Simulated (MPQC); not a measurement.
# One shape, several levels: NaLi (SMILES [Li][Na])

Wanted: a comparison of 6 runs (HF/STO-3G, HF/def2-SVP, KMLYP/6-31G, PBE0/def2-SVP, B3LYP/6-31G*, PBE0/6-31G**) of NaLi. 

The results are computed with MPQC 2.3.1.

7 further runs of the same task are left out: 2 that didn't finish, 5 set aside as unsound or not needed.

### Step 1. The structure to begin with

NaLi: 2 atoms, total charge 0, spin state singlet. As SMILES, `[Li][Na]`. The bond length is the measured one.

Bond lengths: Li1–Na2 2.810 Å.

### Step 2. Energy and gradient at HF/STO-3G (run 1)

The input, input.in:

```
% emacs should use -*- KeyVal -*- mode
molecule<Molecule>: (
  symmetry = c1
  unit = bohr
  { atoms geometry } = {
    Li [ 0.00000000   0.00000000   0.00000000 ]
    Na [ 0.00000000   0.00000000   5.31013041 ]
  }
)
basis<GaussianBasisSet>: (
  name = "STO-3G"
  molecule = $:molecule
  basisdir = "."
  puream = yes
)
mpqc: (
  checkpoint = no
  savestate = no
  restart = no
  do_energy = yes
  do_gradient = yes
  optimize = no
  mole<CLHF>: (
    molecule = $:molecule
    basis = $:basis
    total_charge = 0
    memory = 1000000000
    print_evals = yes
    print_npa = yes
    maxiter = 120
    value_accuracy = 1e-08
    guess_wavefunction<CLHF>: (
      molecule = $:molecule
      total_charge = 0
      memory = 1000000000
      value_accuracy = 1e-3
      basis<GaussianBasisSet>: (
        name = "STO-2G"
        molecule = $:molecule
      )
    )
  )
)
```

The basis set STO-3G is read from a file made from the Basis Set Exchange's data (not shown).

Launch:

```bash
$ mpqc input.in > input.out
```

Standard output:

```text
MPQC: Massively Parallel Quantum Chemistry
[...]
      CLSCF::init: total charge = 0
[...]
      nbasis = 14
[...]
      iter     1 energy = -161.9214954090 delta = 4.82801e-01
[...]
  LUMO is     8   A =   0.201265
  total scf energy = -167.2078754413
[...]
Value of the MolecularEnergy: -167.2078754413
  Gradient of the MolecularEnergy:
      1   -0.0000000000
      2   -0.0000000000
      3   -0.0166562255
      4    0.0000000000
      5    0.0000000000
      6    0.0166562255
  Function Parameters:
    value_accuracy    = 2.774282e-09 (1.000000e-08) (computed)
    gradient_accuracy = 2.774282e-07 (1.000000e-06) (computed)
    hessian_accuracy  = 0.000000e+00 (1.000000e-04)
[...]
      symmetry = c1
[...]
```

Wall time 0.1 s (1 thread of Arm Neoverse V1, shared host).

### Step 3. Energy and gradient at HF/def2-SVP (run 2)

The input, mol.in:

```
% LiNa
molecule<Molecule>: (
   symmetry = c1
   unit = angstrom
   { atoms geometry } = {
      Li [ 0.000000       0.000000       0.000000 ]
      Na [ 0.000000       0.000000       2.810000 ]
   }
)
basis<GaussianBasisSet>: (
   name = "def2-SVP"
   molecule = $:molecule
   basisdir = "."
   puream = yes
)
mpqc: (
   checkpoint = no
   savestate = no
   restart = no
   do_energy = yes
   do_gradient = yes
   optimize = no
   mole<CLHF>: (
      molecule = $:molecule
      basis = $:basis
      total_charge = 0
      memory = 1000000000
      print_evals = yes
      print_npa = yes
      maxiter = 120
      value_accuracy = 1e-08
      guess_wavefunction<CLHF>: (
         molecule = $:molecule
         total_charge = 0
         memory = 1000000000
         value_accuracy = 1e-3
         basis<GaussianBasisSet>: (
            name = "STO-3G"
            molecule = $:molecule
         )
      )
   )
)
```

The basis set def2-SVP is read from a file made from the Basis Set Exchange's data (not shown).

Launch:

```bash
$ mpqc -o mol.out mol.in
```

Standard output:

```text
MPQC: Massively Parallel Quantum Chemistry
[...]
      CLSCF::init: total charge = 0
[...]
      nbasis = 14
[...]
      iter     1 energy = -166.4973310908 delta = 4.65647e-01
[...]
  LUMO is     8   A =   0.009946
  total scf energy = -169.2184483085
[...]
Value of the MolecularEnergy: -169.2184483085
  Gradient of the MolecularEnergy:
      1   -0.0000000000
      2    0.0000000000
      3    0.0069826091
      4    0.0000000000
      5   -0.0000000000
      6   -0.0069826091
  Function Parameters:
    value_accuracy    = 4.144015e-09 (1.000000e-08) (computed)
    gradient_accuracy = 4.144015e-07 (1.000000e-06) (computed)
    hessian_accuracy  = 0.000000e+00 (1.000000e-04)
[...]
      symmetry = c1
[...]
```

It took 0.14 s on 1 thread of Arm Neoverse V1, shared host.

Runs 3 to 5 aren't shown in full; the table further down has their settings and results.

### Step 4. Energy and forces at PBE0/6-31G(d,p) (spherical functions) (run 6)

The input, mol.in:

```
% LiNa
molecule<Molecule>: (
    symmetry = c1
    unit = bohr
    { atoms geometry } = {
        Li [ 0.00000000   0.00000000   0.00000000 ]
        Na [ 0.00000000   0.00000000   5.31013041 ]
    }
)
basis<GaussianBasisSet>: (
    name = "6-31G**"
    molecule = $:molecule
    basisdir = "."
    puream = yes
)
mpqc: (
    checkpoint = no
    savestate = no
    restart = no
    do_energy = yes
    do_gradient = yes
    optimize = no
    mole<CLKS>: (
        molecule = $:molecule
        basis = $:basis
        total_charge = 0
        memory = 1000000000
        print_evals = yes
        print_npa = yes
        maxiter = 120
        value_accuracy = 1e-08
        functional<SumDenFunctional>: (
            a0 = 0.25
            coefs = [ 0.75 1 ]
            funcs: [ <PBEXFunctional>: () <PBECFunctional>: () ]
        )
        integrator<RadialAngularIntegrator>: ( grid = xfine )
        guess_wavefunction<CLHF>: (
            molecule = $:molecule
            total_charge = 0
            memory = 1000000000
            value_accuracy = 1e-3
            basis<GaussianBasisSet>: (
                name = "STO-3G"
                molecule = $:molecule
            )
        )
    )
)
```

The basis set 6-31G** is read from a file made from the Basis Set Exchange's data (not shown).

Launch:

```bash
$ mpqc mol.in > mol.out
```

Standard output:

```text
MPQC: Massively Parallel Quantum Chemistry
[...]
      CLSCF::init: total charge = 0
[...]
      nbasis = 14
[...]
      iter     1 energy = -166.4973310501 delta = 4.65647e-01
[...]
  Integrated electron density error = 0.000050317364
  iter     1 energy = -169.5898231594 delta = 2.26000e-01
  Integrated electron density error = 0.000002730966
  iter     2 energy = -169.6362619704 delta = 6.32180e-02
[...]
  Integrated electron density error = 0.000000021195
  iter    14 energy = -169.6567320193 delta = 7.50548e-07
  Integrated electron density error = 0.000000021195
  iter    15 energy = -169.6567320193 delta = 5.52727e-08
  Integrated electron density error = 0.000000021195
  iter    16 energy = -169.6567320193 delta = 1.12313e-08
[...]
  LUMO is     8   A =  -0.046732
  total scf energy = -169.6567320193
[...]
  Integrated electron density error = -0.000000029493
  Total Gradient:
[...]
Value of the MolecularEnergy: -169.6567320193
  Gradient of the MolecularEnergy:
      1    0.0000000000
      2    0.0000000000
      3    0.0030645362
      4   -0.0000000000
      5   -0.0000000000
      6   -0.0030645362
  Closed Shell Kohn-Sham (CLKS) Parameters:
    Function Parameters:
      value_accuracy    = 3.859964e-09 (1.000000e-08) (computed)
      gradient_accuracy = 3.859964e-07 (1.000000e-06) (computed)
      hessian_accuracy  = 0.000000e+00 (1.000000e-04)
[...]
        symmetry = c1
[...]
```

It took 5.1 s on 1 thread of Arm Neoverse V1, shared host.

### Step 5. Overview of the runs

| run | level | starting guess | Cartesian functions | energy (Eh) | HOMO energy (eV) | LUMO energy (eV) | HOMO–LUMO gap (eV) | wall time |
| --- | --- | --- | --- | --- | --- | --- | --- | --- |
| 1 | HF/STO-3G | STO-2G | no | -167.207875 | -2.52 | 5.48 | 7.99 | 0.1 s |
| 2 | HF/def2-SVP | STO-3G | no | -169.218448 | -4.70 | 0.27 | 4.97 | 0.14 s |
| 3 | KMLYP/6-31G | program's own | yes | -169.536926 | -4.60 | -0.98 | 3.62 | 0.73 s |
| 4 | PBE0/def2-SVP | STO-2G | no | -169.602046 | -3.68 | -1.26 | 2.42 | 2.7 s |
| 5 | B3LYP/6-31G* (spherical functions) | 3-21G | no | -169.800188 | -3.62 | -1.43 | 2.19 | 3 s |
| 6 | PBE0/6-31G** (spherical functions) | STO-3G | no | -169.656732 | -3.71 | -1.27 | 2.44 | 5.1 s |

### Step 6. Summary of results

```
                       quantity          value
            run 6: total energy  -169.65673 Eh
             run 6: HOMO energy       -3.71 eV
             run 6: LUMO energy       -1.27 eV
           run 6: HOMO–LUMO gap        2.44 eV
run 6: largest force on an atom     0.158 eV/Å
```

In words: The HOMO–LUMO gap runs from 2.19 eV (B3LYP/6-31G*) to 7.99 eV (HF/STO-3G). The two ends differ in method and basis. Totals of different functionals can't be ranked against each other. In run 1 the basis is minimal, so the values are rough. All runs together took 12 s, the longest 5.1 s.
